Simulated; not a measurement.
**Loss of H2: C2H6S → C2H4S + H2**

Species: C2H6S (ethanethiol) `CCS`, singlet; C2H4S `C=CS`, singlet; H2 (hydrogen), singlet. 

Shapes, held fixed at every level: PBE0-D4/def2-TZVP. Flexible molecules stand in one conformer, not always the lowest. Programs: an electronic-structure code. Electronic energies: no zero-point or thermal term.

```json
{"level": "PBE-D4/def2-TZVPP", "kind": "GGA", "ΔE (kJ/mol)": "+154.5", "less CCSD(T)/CBS estimate": "-3.2", "core time (sum over the molecules)": "9.5 s"}
{"level": "r2SCAN-D4/def2-TZVPP", "kind": "meta-GGA", "ΔE (kJ/mol)": "+157.6", "less CCSD(T)/CBS estimate": "-0.1", "core time (sum over the molecules)": "14 s"}
{"level": "B3LYP-D4/def2-TZVPP", "kind": "global hybrid", "ΔE (kJ/mol)": "+149.2", "less CCSD(T)/CBS estimate": "-8.5", "core time (sum over the molecules)": "11 s"}
{"level": "B2PLYP/def2-TZVPP", "kind": "double hybrid", "ΔE (kJ/mol)": "+152.0", "less CCSD(T)/CBS estimate": "-5.7", "core time (sum over the molecules)": "14 s"}
{"level": "MP2/def2-TZVPP", "kind": "perturbation theory", "ΔE (kJ/mol)": "+161.6", "less CCSD(T)/CBS estimate": "+3.9", "core time (sum over the molecules)": "–"}
{"level": "CCSD(T)/def2-TZVPP", "kind": "coupled cluster or CI", "ΔE (kJ/mol)": "+157.3", "less CCSD(T)/CBS estimate": "-0.4", "core time (sum over the molecules)": "81 s"}
{"level": "CCSD(T)/CBS estimate", "kind": "coupled cluster or CI", "ΔE (kJ/mol)": "+157.7", "less CCSD(T)/CBS estimate": "0.0", "core time (sum over the molecules)": "2.1 min"}
```

The highest level, CCSD(T)/CBS estimate, gives ΔE = +157.7 kJ/mol; the levels span +149.2 to +161.6. The column of differences is taken from that level and isn't an error. No measured value is set beside it here. The CBS estimate extrapolates MP2 from def2-TZVPP and def2-QZVPP and adds CCSD(T) − MP2 in the triple-zeta set, cores frozen; for H2 it overshoots the exact energy by about 1 mEh. Core time is wall time times threads, on shared x86 and Arm servers, and rough.

Time and hardware: 17 of the runs behind this (inputs of 2 to 9 atoms) took 0.1 to 50 s of wall time each (median 1.7 s), on 2 to 4 threads of AMD EPYC 7R13 or Intel Xeon Platinum 8259CL (where recorded). For example: PBE-D4/def2-TZVPP single point (3 runs), 0.1 to 1.7 s each; B3LYP-D4/def2-TZVPP single point (3 runs), 0.1 to 1.9 s each; CCSD(T)/def2-TZVPP single point (3 runs), 0.1 to 15 s each; PBE0-D4/def2-TZVP vibrational analysis (2 runs), 0.15 to 50 s each. Each time covers all that its run computed. Some hosts were shared, so the times are rough. The program was a development build.
